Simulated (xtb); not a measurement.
xtb input:

```bash
xtb mol.xyz --gfn 2 --sp --chrg 0 --uhf 1
```
mol.xyz:
```
4

C      0.03744685     0.00324337     0.50825858
F     -0.03836255     1.09650981    -0.24435931
F     -0.08494317    -1.09763667    -0.22692580
H      0.88507040    -0.00931849     1.19201449
```

Q: Predict the final energy.

A: -12.02235 Eh (GFN2-xTB).
